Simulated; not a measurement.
Structure relaxation of BaAu3

Theory: DFT PBE, scalar-relativistic, plane waves, PAW. Cutoff 420 eV, Γ-centred k mesh, Gaussian smearing, no spin polarisation in the final step.

BaAu3 was placed on the Cu3Au (L1_2) structure type (Pm-3m, No. 221), with Ba in place of Au, Au in place of Cu, at a guessed volume.

```xyz
4
Lattice="4.4947 0.0000 0.0000 0.0000 4.4947 0.0000 0.0000 0.0000 4.4947" Properties=species:S:1:pos:R:3 pbc="T T T"
Ba    0.0000    0.0000    0.0000
Au    0.0000    2.2473    2.2473
Au    2.2473    0.0000    2.2473
Au    2.2473    2.2473    0.0000
```

Cell and atoms relax at zero pressure; the relaxation can't lower the symmetry of the start. After a coarse first stage the cell is made exact in the group found at 0.06 Å.

Energies over the elements count from the elements' standard structures at the same level, with no empirical corrections.

Which crystal results?

It keeps Pm-3m (No. 221). The result has the Cu3Au (L1_2) structure. Conventional cell: a = 4.657 Å. Ba has 12 Au at 3.29 Å; around Au lie 4 Ba at 3.29 Å and 8 Au at 3.29 Å.

Space group Pm-3m (No. 221). a = 4.657 Å, b = 4.657 Å, c = 4.657 Å, α = 90.00°, β = 90.00°, γ = 90.00°
```json
{"atom": "Ba", "site": "1a", "symmetry": "m-3m", "x": "0.0000", "y": "0.0000", "z": "0.0000"}
{"atom": "Au", "site": "3c", "symmetry": "4/mm.m", "x": "0.0000", "y": "0.5000", "z": "0.5000"}
```

What are its volume, energy, density and gap?

The volume per atom is 25.26 Å³ and the density is 11.97 g/cm³. The energy over the elements is -0.28 eV/atom and the gap on the 10×10×10 mesh is 0 eV (a metal).

The final run used a 10×10×10 mesh on its 4-atom cell and 0.10 eV smearing. The k mesh leaves about 4 meV/atom of noise in metals. Spin–orbit coupling is left out. A structure relaxed within its symmetry needn't be a true minimum. The steps took of the order of 60 core-seconds in all.

Cost: 3 runs of about 0.97 core-minutes in all, on Intel Xeon Processor @ 2.70GHz (shared hosts).